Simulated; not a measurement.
Input (RI-MP2/def2-TZVPPD): A basis named .json is the Basis Set Exchange file of that set.

Input:
```yaml
crystal:
  periodic: [false, false, false]
  atoms:
    - {symbol: F, position_ang: [-0.00000000, -0.00000000, -1.07291806]}
    - {symbol: Cl, position_ang: [0.00000000, 0.00000000, 0.56801544]}
basis:
  gaussian:
    orbitals: def2-TZVPPD.json
    fitting: {mean_field: def2-universal-jkfit, correlation: def2-TZVPPD-RIFIT.json}
magnetization: {spin_polarized: true, initial_magnetization: 2}
correlation: {method: mp2, electrons: outside_noble_gas}
```

End of the output:

```
integrals: 0.02 GiB planned
205 factors; integrals over basis functions are off by at most 1.6e0 eV
231 factors; integrals over basis functions are off by at most 7.9e-1 eV
mean field: 0.12 GiB planned
mean field evaluation 1: about -15204.6254 eV, gradient 1.5e1 eV
mean field evaluation 2: about -15205.3087 eV, gradient 9.7e0 eV
mean field evaluation 4: about -15205.6715 eV, gradient 1.2e0 eV
mean field evaluation 8: about -15205.7258 eV, gradient 2.8e-3 eV
mean field evaluation 16: about -15205.7057 eV, gradient 1.5e0 eV
mean field -15205.72577539 eV, -558.8001154345 hartree, gradient 2.8e-6 eV, S^2 2.025912; 2 other end points of the search recorded, 0 dependent functions left out
6 core orbitals not correlated
reference -15205.72577539 eV, -558.8001154345 hartree; 8, 6 occupied and 77, 79 virtual orbitals, 231 factors
second order -11.63811299 eV of doubles, -0.00000000 eV of singles
Total energy: -15217.36388838 eV, -559.2278081984 hartree
```
